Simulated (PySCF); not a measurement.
Gas-phase reaction: 2 (CH3)2SiF2 + 2 SiF4 → 4 SiF3 + C4H10 (n-butane) + H2

Energies from PySCF, thermal terms from the rigid-rotor harmonic-oscillator model, ideal gas at 1 bar. † marks an energy on the PBE0/def2-TZVP geometry and frequencies. MP2 freezes the core. Open shells (unrestricted): SiF3 (multiplicity 2); the rest are closed-shell singlets. MP2 isn't extrapolated to the basis-set limit.

MP2/def2-SVP† gives ΔH°(298 K) = 920 kJ.

Q: What do HF/def2-TZVP†, LDA/def2-TZVP†, PBE0/def2-SVP† give?

A: HF/def2-TZVP†: 808 kJ; LDA/def2-TZVP†: 974 kJ; PBE0/def2-SVP†: 924 kJ. For scale, ΔH°(298 K) is 920 kJ at this level, 987 kJ at ωB97M-V/def2-TZVP†, and runs from 808 to 987 kJ over the 18 levels computed.
